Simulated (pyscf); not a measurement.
# Routes from HO–SiH•–OH (SMILES O[SiH]O) + HF (SMILES F)

Candidate steps break at most two bonds and form at most two. Each was searched with GFN2-xTB (tblite) first. Structures and frequencies: ωB97X-D3(BJ)/def2-SVP in PySCF. Energies: ωB97M-D3(BJ)/def2-TZVP, eV, from the separated reactants, doublet surface; ΔG‡ with ideal gas, 1 atm, RRHO with modes under 100 cm⁻¹ raised to 100, one conformer, R ln 2 for chiral ones without a mode under 150 cm⁻¹.

```tsv
products	type	ΔE‡	ΔE	ΔG‡ 298 K	ΔG‡ 900 K	ν‡ (cm⁻¹)
HO–SiH(OH)–F + H•	atom transfer	0.52	-1.20	0.89	1.82	583i
HO–SiH•–F + H₂O	four-centre exchange	0.63	-0.45	1.09	2.11	690i
```

Row 1: On the reactant side the descent ends in a complex, 0.22 eV under the separated species and 0.71 eV under the saddle at ωB97X-D3(BJ)/def2-TZVP. Row 2: On the reactant side the descent ends in a bound adduct, 0.45 eV under the separated species and 1.11 eV under the saddle at ωB97X-D3(BJ)/def2-TZVP. On the product side the descent ends in a bound adduct, 0.36 eV under the separated species and 1.45 eV under the saddle at ωB97X-D3(BJ)/def2-TZVP. 

Plain bond fissions and candidates not yet searched are not listed, and one of them may be faster. Each barrier is that of the saddle found; lower ones may exist.
